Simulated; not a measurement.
Reaction (ligand exchange at a P–S bond): `PS` + `N=C(O)O` → `OC(O)=NP` + H₂S

Program: an electronic-structure code. Geometries: PBE0-D4/def2-TZVP. ΔE: electronic, gas phase. CCSD(T)/CBS adds triple-zeta CCSD(T) − MP2 to the extrapolated MP2 energy (def2 sets, frozen cores). This one scheme is used for every species. Functionals use def2-TZVPP. One conformer a species, not always the lowest.

`PS`:

```xyz
5

P     0.062   -0.133   -0.788
S     0.176    0.351    1.269
H    -1.263    0.324   -1.012
H    -0.350   -1.483   -0.636
H     1.376    0.943    1.168
```

`N=C(O)O`:

Z-matrix (Å, degrees):
```
C
O 1 1.331
O 1 1.340 2 108.1
N 1 1.264 2 121.7 3 180.0
H 2 0.965 1 105.8 3 180.0
H 3 0.961 1 108.8 2 180.0
H 4 1.013 1 113.5 2 -180.0
```

`OC(O)=NP`:

Cartesian coordinates in Å:
```
O 1.435 -0.987 -0.265
C 0.654 0.003 -0.676
O 1.140 0.511 -1.800
N -0.411 0.466 -0.148
P -0.929 -0.281 1.301
H 1.048 -1.334 0.559
H 0.535 1.222 -2.049
H -1.172 0.874 2.087
H -2.300 -0.473 0.990
```

H₂S:

Cartesian coordinates in Å:
```
S 0.619 -0.001 -0.017
H -0.323 -0.839 -0.472
H -0.296 0.840 0.489
```

```json
{"level": "PBE-D4", "ΔE (kJ/mol)": "18.3", "difference from CCSD(T)/CBS": "0.9"}
{"level": "revPBE-D4", "ΔE (kJ/mol)": "17.7", "difference from CCSD(T)/CBS": "0.3"}
{"level": "PBE0-D4", "ΔE (kJ/mol)": "17.9", "difference from CCSD(T)/CBS": "0.5"}
{"level": "CAM-B3LYP-D4", "ΔE (kJ/mol)": "12.0", "difference from CCSD(T)/CBS": "-5.4"}
{"level": "B2PLYP", "ΔE (kJ/mol)": "16.4", "difference from CCSD(T)/CBS": "-1.0"}
{"level": "PBE0", "ΔE (kJ/mol)": "20.1", "difference from CCSD(T)/CBS": "2.7"}
{"level": "LC-ωPBE", "ΔE (kJ/mol)": "15.6", "difference from CCSD(T)/CBS": "-1.8"}
{"level": "HF/def2-SVP", "ΔE (kJ/mol)": "16.5", "difference from CCSD(T)/CBS": "-0.9"}
{"level": "SCS-MP2/def2-TZVPP", "ΔE (kJ/mol)": "14.0", "difference from CCSD(T)/CBS": "-3.4"}
{"level": "HF/CBS(def2)", "ΔE (kJ/mol)": "16.5", "difference from CCSD(T)/CBS": "-0.9"}
{"level": "CCSD(T)/CBS", "ΔE (kJ/mol)": "17.4", "difference from CCSD(T)/CBS": "0"}
```

Largest T1 diagnostic among the species: 0.014.

From BLYP to BHLYP (50 % exact exchange), in def2-TZVPP and without D4, ΔE moves by −4.0 kJ/mol. Leaving LDA and LC-ωPBE aside and taking each functional with its dispersion term where it has one, the values spread over 6.4 kJ/mol, from CAM-B3LYP-D4 to PBE-D4. LDA lies −13.0 kJ/mol from PBE without D4. The D4 term adds −3.7 kJ/mol with B3LYP and −2.2 kJ/mol with PBE0; it sums over pairs of atoms, weighted by their polarisabilities, and B3LYP, whose exchange is more repulsive, gets the larger term.

B3LYP here is the variant with VWN-RPA as its local correlation; programs differ in this.

CCSD(T)/CBS has its own doubt, a few kJ/mol and more with outer-core shells, so smaller differences from it don't rank the levels.

Wall times of runs on species here (3 to 9 atoms): CCSD(T)/def2-SVP single point (4 runs), 0.15 to 7.5 s each; PBE-D4/def2-TZVPP single point (4 runs), 0.2 to 3.4 s each; LC-wPBE/def2-TZVPP single point (3 runs), 1.1 to 3.8 s each; CAM-B3LYP-D4/def2-TZVPP single point (4 runs), 0.25 to 5.5 s each; PBE0-D4/def2-TZVP relaxation (4 runs), 0.6 to 41 s each; PBE0-D4/def2-TZVP vibrational analysis (4 runs), 2.9 s to 3.4 min each. They ran on 2 threads of Arm Neoverse V1 or Arm Neoverse V2 (where recorded). Some hosts were shared, so the times are rough. The program was a development build.
